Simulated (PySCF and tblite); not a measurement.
4 constitutional isomers of C₅H₅N:

```tsv
isomer	SMILES
A	[cH:1]1[cH:2][cH:3][n:4][cH:5][cH:6]1
B	[CH2:1]=[C:2]1[CH:3]=[CH:4][N:5]=[CH:6]1
C	[NH:1]=[C:2]1[CH:3]=[CH:4][CH:5]=[CH:6]1
D	[CH2:1]=[C:2]1[CH:3]=[CH:4][CH:5]=[N:6]1
```

Computed spectrum of one of them (conformer average at 298.15 K; GFN2-xTB geometries, energies M06-2X/pcseg-1 (IEF-PCM, acetone) (D3(BJ) added where defined), GIAO shieldings OLYP/pcSseg-1 (IEF-PCM, acetone); references on GFN2-xTB geometries), in ppm: ¹H (against TMS): 8.86 (2H), 8.06 (1H), 7.55 (2H). ¹³C (against TMS): 148.9 (2C), 136.7 (1C), 124.8 (2C). Of the H, only those on carbon are given.

Q: Which isomer is it?

A: A. It shows 3 carbon signals, which only A gives by symmetry. Assigned: ¹H (against TMS): 8.86 (H3/H5, 2H), 8.06 (H1, 1H), 7.55 (H2/H6, 2H). ¹³C (against TMS): 148.9 (C3/C5), 136.7 (C1), 124.8 (C2/C6). For comparison, at another level (GFN2-xTB geometries, energies B3LYP/def2-TZVP (IEF-PCM, chloroform) (D3(BJ) added where defined), GIAO shieldings mPW1PW91/pcSseg-1 (IEF-PCM, chloroform)) the isomers give: A: ¹H (against TMS): 8.98 (H3/H5, 2H), 8.18 (H1, 1H), 7.66 (H2/H6, 2H). ¹³C (against TMS): 156.7 (C3/C5), 144.2 (C1), 130.4 (C2/C6). B: ¹H (against TMS): 7.93 (H6, 1H), 7.59 (H4, 1H), 7.07 (H1a, 1H), 6.93 (H1b, 1H), 6.50 (H3, 1H). ¹³C (against TMS): 165.4 (C6), 156.7 (C4), 156.5 (C2), 144.0 (C1), 122.9 (C3). C: ¹H (against TMS): 7.18 (H4, 1H), 7.13 (H5, 1H), 6.33 (H3, 1H), 5.59 (H6, 1H). ¹³C (against TMS): 189.2 (C2), 151.3 (C4), 150.3 (C5), 135.5 (C3), 124.2 (C6). H not on carbon is left out. D: ¹H (against TMS): 8.33 (H5, 1H), 7.49 (H3, 1H), 6.94 (H4, 1H), 6.93 (H1a, 1H), 6.67 (H1b, 1H). ¹³C (against TMS): 173.7 (C5), 168.8 (C2), 146.3 (C3), 141.0 (C1), 136.4 (C4).

Shifts are unscaled: against experiment ¹³C can be off by 15 ppm or more and ¹H by 0.8 ppm.

Time and hardware: the calculation behind this (11 atoms in its input) needed 1.9 min of wall time on one thread of Arm Neoverse V1, with a peak memory of 0.79 GiB. The host was shared, so the time is rough.
